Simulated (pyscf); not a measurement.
Thermochemistry of product channels of HO–B(Cl)–Cl (SMILES OB(Cl)Cl) + BH₃ (SMILES B) on the singlet surface, in eV, from ωB97M-D3(BJ)/def2-TZVP energies (ideal gas, 1 atm, RRHO with modes under 100 cm⁻¹ raised to 100, one conformer, R ln 2 for chiral ones without a mode under 150 cm⁻¹). Optimised with ωB97X-D3(BJ)/def2-SVP in PySCF.

| products | ΔE | ΔH(298 K) | ΔG(298 K) | ΔG(900 K) |
|---|---|---|---|---|
| H₂B–O–B(Cl)–Cl (SMILES BOB(Cl)Cl) + H₂ (SMILES [H][H]) | -0.98 | -1.09 | -1.02 | -0.95 |
| H₂B–OH (SMILES BO) + Cl–BH–Cl (SMILES ClBCl) | -0.22 | -0.16 | -0.21 | -0.27 |

H₂B–O–B(Cl)–Cl kept one small imaginary mode (15i cm⁻¹), so it isn't a strict minimum at this level, and the free energies of its channel are rougher than the digits suggest. These are energies of the channels, which say nothing of barriers.
